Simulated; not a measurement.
Nudged elastic band run: BH₈NSi

input.yaml

```yaml
crystal:
  periodic: [false, false, false]
  atoms:
    - { symbol: B, position_ang: [0.190256, -0.72211, -0.032477] }
    - { symbol: "N", position_ang: [-0.071343, -0.531374, 1.323819] }
    - { symbol: H, position_ang: [-1.005558, -0.481786, 1.708614] }
    - { symbol: H, position_ang: [0.652708, -0.441012, 2.024646] }
    - { symbol: H, position_ang: [1.327578, -0.776341, -0.400408] }
    - { symbol: H, position_ang: [-0.731141, -0.827101, -0.789336] }
    - { symbol: Si, position_ang: [-0.362325, 2.944026, 1.356928] }
    - { symbol: H, position_ang: [-1.685486, 2.34155, 1.053296] }
    - { symbol: H, position_ang: [-0.526827, 4.413876, 1.520669] }
    - { symbol: H, position_ang: [0.59121, 2.674518, 0.252674] }
    - { symbol: H, position_ang: [0.162028, 2.378754, 2.628476] }
basis:
  gaussian: { orbitals: "6-31G*" }
hamiltonian:
  xc: b3lyp
  dispersion: d4
neb:
  order_check: false
  images: 5
  f_tol: 0.05
  max_iterations: 60
  spring: 50.0
  final_atoms:
    - { symbol: B, position_ang: [0.22032658, 0.48908336, 0.40896719] }
    - { symbol: "N", position_ang: [-0.0424826, -0.15276287, 1.91552763] }
    - { symbol: H, position_ang: [-1.03400728, -0.14647779, 2.1601173] }
    - { symbol: H, position_ang: [0.27922309, -1.12119313, 1.95849307] }
    - { symbol: H, position_ang: [1.4151843, 0.40682168, 0.24126555] }
    - { symbol: H, position_ang: [-0.40627104, -0.22005573, -0.34406889] }
    - { symbol: Si, position_ang: [-0.43761634, 2.40984836, 0.40719043] }
    - { symbol: H, position_ang: [-1.90098877, 2.55382848, 0.72834049] }
    - { symbol: H, position_ang: [0.23492852, 3.28194644, 1.43344611] }
    - { symbol: H, position_ang: [-0.24151008, 3.10268875, -0.90154516] }
    - { symbol: H, position_ang: [0.45431362, 0.36927245, 2.63916728] }
  initial_path:
    images:
      - { positions_ang: [[0.190256, -0.72211, -0.032477], [-0.071343, -0.531374, 1.323819], [-1.005558, -0.481786, 1.708614], [0.652708, -0.441012, 2.024646], [1.327578, -0.776341, -0.400408], [-0.731141, -0.827101, -0.789336], [-0.362325, 2.944026, 1.356928], [-1.685486, 2.34155, 1.053296], [-0.526827, 4.413876, 1.520669], [0.59121, 2.674518, 0.252674], [0.162028, 2.378754, 2.628476]] }
      - { positions_ang: [[0.15087133, -0.49720724, -6.959e-05], [-0.06598577, -0.33715494, 1.53517955], [-0.99162512, -0.38845122, 1.95303748], [0.69585729, -0.17420674, 2.19313008], [1.26509946, -0.53987291, -0.42011496], [-0.79281484, -0.5812922, -0.72512192], [-0.33227383, 2.66267029, 1.11852249], [-1.65984766, 2.39756719, 0.77553916], [-0.40300405, 3.68930888, 1.7105387], [0.63536076, 2.76480751, 0.16501965], [0.03946242, 1.97683139, 2.34124036]] }
      - { positions_ang: [[0.11148666, -0.27230448, 0.03233783], [-0.06062853, -0.14293589, 1.74654009], [-0.97769223, -0.29511644, 2.19746097], [0.73900659, 0.09259852, 2.36161417], [1.20262092, -0.30340483, -0.43982192], [-0.85448867, -0.33548339, -0.66090783], [-0.30222267, 2.38131458, 0.88011698], [-1.63420932, 2.45358438, 0.49778231], [-0.27918111, 2.96474176, 1.9004084], [0.67951152, 2.85509701, 0.07736529], [-0.08310315, 1.57490877, 2.05400472]] }
      - { positions_ang: [[0.07210199, -0.04740172, 0.06474524], [-0.0552713, 0.05128317, 1.95790064], [-0.96375935, -0.20178166, 2.44188445], [0.78215588, 0.35940378, 2.53009825], [1.14014238, -0.06693674, -0.45952888], [-0.91616251, -0.08967459, -0.59669375], [-0.2721715, 2.09995888, 0.64171147], [-1.60857098, 2.50960156, 0.22002547], [-0.15535816, 2.24017464, 2.0902781], [0.72366228, 2.94538652, -0.01028906], [-0.20566873, 1.17298616, 1.76676907]] }
      - { positions_ang: [[0.12151018, 0.13142664, 0.17948589], [-0.0510084, -0.01673218, 1.9437763], [-0.98717533, -0.18334704, 2.34796207], [0.61451162, -0.13412853, 2.33956319], [1.23182302, 0.09098273, -0.22593073], [-0.74619869, -0.13313497, -0.51248546], [-0.32731978, 2.20325537, 0.56353779], [-1.70604358, 2.52434387, 0.38946381], [-0.0252626, 2.58743191, 1.8713341], [0.40193816, 2.9978206, -0.30737442], [0.01432539, 0.90508159, 2.05756848]] }
      - { positions_ang: [[0.17091838, 0.310255, 0.29422654], [-0.0467455, -0.08474752, 1.92965196], [-1.0105913, -0.16491241, 2.25403969], [0.44686736, -0.62766083, 2.14902813], [1.32350366, 0.24890221, 0.00766741], [-0.57623486, -0.17659535, -0.42827717], [-0.38246806, 2.30655187, 0.48536411], [-1.80351617, 2.53908617, 0.55890215], [0.10483296, 2.93468917, 1.6523901], [0.08021404, 3.05025467, -0.60445979], [0.23431951, 0.63717702, 2.34836788]] }
      - { positions_ang: [[0.22032658, 0.48908336, 0.40896719], [-0.0424826, -0.15276287, 1.91552763], [-1.03400728, -0.14647779, 2.1601173], [0.27922309, -1.12119313, 1.95849307], [1.4151843, 0.40682168, 0.24126555], [-0.40627104, -0.22005573, -0.34406889], [-0.43761634, 2.40984836, 0.40719043], [-1.90098877, 2.55382848, 0.72834049], [0.23492852, 3.28194644, 1.43344611], [-0.24151008, 3.10268875, -0.90154516], [0.45431362, 0.36927245, 2.63916728]] }
```

Command:

```bash
$ dft run input.yaml --threads 1 --pin off --max-ram 2048MiB --backend cpu --events-out ev --progress --plain --runs-dir out
```

Output, in part (warnings, iteration lines, the closing report on the highest movable image, with atoms numbered from 0):

```
NEB end point (image 0): max|allowed force component| = 1.285e-2 eV/Å (the criterion of neb.relax_end_points is 1.000e-2)
NEB end point (image 6): max|allowed force component| = 5.774e-3 eV/Å (the criterion of neb.relax_end_points is 1.000e-2)
NEB iter   1: max|band force component| = 1.956e1 eV/Å  barrier→ = 7.1011 eV  barrier← = 6.7347 eV  Δτ_max = 0.2000 Å  (162 SCF iters)
NEB iter   2: max|band force component| = 6.660e0 eV/Å  barrier→ = 4.6242 eV  barrier← = 4.2577 eV  Δτ_max = 0.2000 Å  (130 SCF iters)
NEB iter   3: max|band force component| = 8.261e0 eV/Å  barrier→ = 4.9735 eV  barrier← = 4.6070 eV  Δτ_max = 0.1028 Å  (130 SCF iters)
NEB iter   4: max|band force component| = 2.921e0 eV/Å  barrier→ = 4.3639 eV  barrier← = 3.9974 eV  Δτ_max = 0.2000 Å  (124 SCF iters)
NEB iter   5: max|band force component| = 2.079e0 eV/Å  barrier→ = 3.8982 eV  barrier← = 3.5317 eV  Δτ_max = 0.2000 Å  (121 SCF iters)
NEB iter   6: max|band force component| = 1.772e0 eV/Å  barrier→ = 3.3275 eV  barrier← = 2.9611 eV  Δτ_max = 0.0996 Å  (122 SCF iters)
NEB iter   7: max|band force component| = 2.759e0 eV/Å  barrier→ = 3.0561 eV  barrier← = 2.6896 eV  Δτ_max = 0.0498 Å  (120 SCF iters)
NEB iter   8: max|band force component| = 2.872e0 eV/Å  barrier→ = 2.8315 eV  barrier← = 2.4650 eV  Δτ_max = 0.0500 Å  (120 SCF iters)
NEB iter   9: max|band force component| = 2.972e0 eV/Å  barrier→ = 2.6242 eV  barrier← = 2.2578 eV  Δτ_max = 0.1003 Å  (113 SCF iters)
NEB iter  10: max|band force component| = 3.187e0 eV/Å  barrier→ = 2.1266 eV  barrier← = 1.7602 eV  Δτ_max = 0.0993 Å  (115 SCF iters)
NEB iter  11: max|band force component| = 3.301e0 eV/Å  barrier→ = 1.9510 eV  barrier← = 1.5845 eV  Δτ_max = 0.2000 Å  (120 SCF iters)
NEB iter  12: max|band force component| = 1.692e0 eV/Å  barrier→ = 1.0491 eV  barrier← = 0.6826 eV  Δτ_max = 0.2000 Å  (119 SCF iters)
NEB iter  13: max|band force component| = 1.064e0 eV/Å  barrier→ = 1.0665 eV  barrier← = 0.7001 eV  Δτ_max = 0.1982 Å  (118 SCF iters)
NEB iter  14: max|band force component| = 1.108e0 eV/Å  barrier→ = 0.8255 eV  barrier← = 0.4590 eV  CI = image 4  Δτ_max = 0.2000 Å  (119 SCF iters)
NEB iter  15: max|band force component| = 3.547e0 eV/Å  barrier→ = 1.1313 eV  barrier← = 0.7648 eV  CI = image 4  Δτ_max = 0.1002 Å  (117 SCF iters)
NEB iter  16: max|band force component| = 3.686e0 eV/Å  barrier→ = 1.3566 eV  barrier← = 0.9902 eV  CI = image 4  Δτ_max = 0.2000 Å  (112 SCF iters)
NEB iter  17: max|band force component| = 3.597e0 eV/Å  barrier→ = 1.9019 eV  barrier← = 1.5354 eV  CI = image 4  Δτ_max = 0.2000 Å  (119 SCF iters)
NEB iter  18: max|band force component| = 2.968e0 eV/Å  barrier→ = 2.2894 eV  barrier← = 1.9230 eV  CI = image 4  Δτ_max = 0.1989 Å  (118 SCF iters)
NEB iter  19: max|band force component| = 2.439e0 eV/Å  barrier→ = 2.5704 eV  barrier← = 2.2039 eV  CI = image 4  Δτ_max = 0.2000 Å  (118 SCF iters)
NEB iter  20: max|band force component| = 1.748e0 eV/Å  barrier→ = 2.8701 eV  barrier← = 2.5037 eV  CI = image 4  Δτ_max = 0.2000 Å  (119 SCF iters)
NEB iter  21: max|band force component| = 1.628e0 eV/Å  barrier→ = 2.8732 eV  barrier← = 2.5068 eV  CI = image 4  Δτ_max = 0.1985 Å  (118 SCF iters)
NEB iter  22: max|band force component| = 1.599e0 eV/Å  barrier→ = 2.6855 eV  barrier← = 2.3190 eV  CI = image 4  Δτ_max = 0.2000 Å  (117 SCF iters)
NEB iter  23: max|band force component| = 1.160e0 eV/Å  barrier→ = 2.5255 eV  barrier← = 2.1591 eV  CI = image 4  Δτ_max = 0.2000 Å  (116 SCF iters)
NEB iter  24: max|band force component| = 4.802e-1 eV/Å  barrier→ = 2.4107 eV  barrier← = 2.0443 eV  CI = image 4  Δτ_max = 0.1536 Å  (117 SCF iters)
NEB iter  25: max|band force component| = 4.494e-1 eV/Å  barrier→ = 2.3573 eV  barrier← = 1.9908 eV  CI = image 4  Δτ_max = 0.0781 Å  (115 SCF iters)
NEB iter  26: max|band force component| = 4.214e-1 eV/Å  barrier→ = 2.3218 eV  barrier← = 1.9553 eV  CI = image 4  Δτ_max = 0.1560 Å  (114 SCF iters)
NEB iter  27: max|band force component| = 2.717e-1 eV/Å  barrier→ = 2.2757 eV  barrier← = 1.9092 eV  CI = image 4  Δτ_max = 0.1998 Å  (118 SCF iters)
NEB iter  28: max|band force component| = 6.682e-1 eV/Å  barrier→ = 2.2687 eV  barrier← = 1.9023 eV  CI = image 4  Δτ_max = 0.1003 Å  (117 SCF iters)
NEB iter  29: max|band force component| = 6.097e-1 eV/Å  barrier→ = 2.2523 eV  barrier← = 1.8859 eV  CI = image 4  Δτ_max = 0.1002 Å  (115 SCF iters)
NEB iter  30: max|band force component| = 2.386e-1 eV/Å  barrier→ = 2.2478 eV  barrier← = 1.8813 eV  CI = image 4  Δτ_max = 0.0511 Å  (111 SCF iters)
NEB iter  31: max|band force component| = 1.316e-1 eV/Å  barrier→ = 2.2445 eV  barrier← = 1.8781 eV  CI = image 4  Δτ_max = 0.1259 Å  (110 SCF iters)
NEB iter  32: max|band force component| = 6.187e-1 eV/Å  barrier→ = 2.2438 eV  barrier← = 1.8774 eV  CI = image 4  Δτ_max = 0.0374 Å  (107 SCF iters)
NEB iter  33: max|band force component| = 9.662e-2 eV/Å  barrier→ = 2.2426 eV  barrier← = 1.8761 eV  CI = image 4  Δτ_max = 0.0632 Å  (112 SCF iters)
NEB iter  34: max|band force component| = 6.180e-2 eV/Å  barrier→ = 2.2421 eV  barrier← = 1.8757 eV  CI = image 4  Δτ_max = 0.0632 Å  (109 SCF iters)
NEB iter  35: max|band force component| = 5.825e-2 eV/Å  barrier→ = 2.2420 eV  barrier← = 1.8755 eV  CI = image 4  Δτ_max = 0.0636 Å  (109 SCF iters)
NEB iter  36: max|band force component| = 3.087e-1 eV/Å  barrier→ = 2.2419 eV  barrier← = 1.8755 eV  CI = image 4  Δτ_max = 0.0318 Å  (112 SCF iters)
NEB iter  37: max|band force component| = 2.140e-1 eV/Å  barrier→ = 2.2419 eV  barrier← = 1.8754 eV  CI = image 4  Δτ_max = 0.0318 Å  (106 SCF iters)
NEB iter  38: max|band force component| = 3.646e-2 eV/Å  barrier→ = 2.2418 eV  barrier← = 1.8754 eV  CI = image 4  Δτ_max = 0.0000 Å  (225 SCF iters)
Total energy: -10172.97497229 eV, -373.8499347416 hartree
Atom 0 at    -0.218143     0.212548     0.540528 Å, force     0.002275     0.005044    -0.006447 eV/Å
Atom 1 at     0.366807    -0.291030     1.915497 Å, force     0.000688     0.001974     0.004186 eV/Å
Atom 2 at    -0.251154    -0.779507     2.549824 Å, force     0.001642    -0.002345     0.000478 eV/Å
Atom 3 at     1.321172    -0.625045     1.937576 Å, force    -0.000457    -0.001285     0.001211 eV/Å
Atom 4 at     0.546345     0.140311    -0.379971 Å, force    -0.001390    -0.001043    -0.000292 eV/Å
Atom 5 at    -1.372876    -0.055258     0.362801 Å, force    -0.002263    -0.000734     0.000172 eV/Å
Atom 6 at    -0.419878     2.454229     0.611337 Å, force    -0.000064    -0.003272     0.000625 eV/Å
Atom 7 at    -0.966632     2.570822    -0.766599 Å, force     0.000439     0.000454     0.000812 eV/Å
Atom 8 at    -1.410699     3.049380     1.556409 Å, force     0.000606     0.000383    -0.000785 eV/Å
Atom 9 at     0.821762     3.279567     0.689976 Å, force    -0.000413     0.000221     0.000022 eV/Å
Atom 10 at     0.124395     1.016982     1.629524 Å, force    -0.001063     0.000603     0.000017 eV/Å
Dipole moment:     0.184653    -0.281082     0.402529 e Å
```

The forces met the threshold. Neighbouring images differ by up to 2.1 eV, so the band resolves the path poorly. Another band between the same ends (5 images) ends at a top of the same energy, where a vibrational analysis finds 1 clearly imaginary mode. The orbitals stay closed-shell, which can raise the energy where a bond breaks towards radicals; this wasn't checked here.

Final band (atoms are numbered from 1 in the order of the input):

```tsv
image	path coordinate (Å)	energy (eV)	Si7–H11 (Å)	B1–Si7 (Å)	N2–H11 (Å)
0	0.00	0.00	1.49	3.96	3.20
1	1.87	0.01	1.49	3.79	3.35
2	3.73	0.06	1.49	3.76	3.53
3	5.60	0.10	1.48	3.52	2.81
4	7.47	2.24	1.84	2.25	1.36
5	10.11	0.41	3.28	2.04	1.02
6	12.75	0.37	3.15	2.03	1.02
```

Run time: 8.1 min on 1 thread of Arm Neoverse V1 (shared host), peak memory 0.13 GiB.
